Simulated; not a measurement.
Compare A (`CC(C)=CCl`) with its isomer B (`C=CCCCl`).

Computed with an electronic-structure code on PBE0-D4/def2-TZVP structures; ΔE is electronic, products minus reactants. CCSD(T)/CBS adds triple-zeta CCSD(T) − MP2 to the extrapolated MP2 energy (def2 sets, frozen cores). Functionals use def2-TZVPP. B3LYP here is the variant with VWN-RPA as its local correlation; programs differ in this. Each species was taken in one conformer, which may not be the lowest.

(1) Which isomer does CCSD(T)/CBS put lower? Give the gap. (Best estimate.)

(2) Give E(B) − E(A) in kcal/mol with CCSD/def2-TZVPP, PBE0-D4, PBE-D4, B3LYP-D4, HF/def2-TZVPP, B3LYP, CCSD(T)/def2-TZVPP. (An estimate is asked.)

Largest T1 diagnostic: 0.010.

## Answers

(1) The calculation gave: A, by 4.2 kcal/mol.

(2) The program gave: CCSD/def2-TZVPP 3.9, PBE0-D4 6.1, PBE-D4 6.9, B3LYP-D4 5.3, HF/def2-TZVPP 1.8, B3LYP 5.0, CCSD(T)/def2-TZVPP 4.4. None reverses the order clearly.

In def2-TZVPP, CCSD(T) changes the Hartree–Fock value by +2.5 kcal/mol (the triples alone add +0.5 kcal/mol) and MP2 changes it by +3.6 kcal/mol.

Wall times of runs on species here (12 atoms): PBE-D4/def2-TZVPP single point (2 runs), 2.5 s each; CCSD(T)/def2-TZVPP single point (2 runs), 2.8 to 3 min each. They ran on 4 threads of Arm Neoverse V1 or Arm Neoverse V2. The hosts were shared, and the program was a development build.
